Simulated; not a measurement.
Input:

```yaml
crystal:
  periodic: [false, false, false]
  atoms:
    - { symbol: B, position_ang: [0.017792, -0.437278, -0.357601] }
    - { symbol: H, position_ang: [0.007411, 0.125396, 1.970318] }
    - { symbol: H, position_ang: [1.071147, 0.118899, -0.547878] }
    - { symbol: H, position_ang: [-1.058195, 0.075852, -0.54449] }
    - { symbol: F, position_ang: [0.044271, -1.708349, 0.015916] }
    - { symbol: H, position_ang: [0.023475, -0.57712, 1.824136] }
basis:
  gaussian: { orbitals: def2-SVP }
hamiltonian:
  xc: b3lyp
relax:
  f_tol: 0.03
  max_steps: 50
```

Run as:

```bash
$ dft run input.yaml --threads 1 --pin off --max-ram 2048MiB --backend cpu --events-out ev --progress --plain --runs-dir out
```

Hardware: 1 thread of Intel(R) Xeon(R) Platinum 8488C (Sapphire Rapids), on a shared host.

**Question.** Roughly how long does this run take, and how much memory?

**Answer.** 7.1 s, with a peak of 0.14 GiB, for 11 ionic steps.
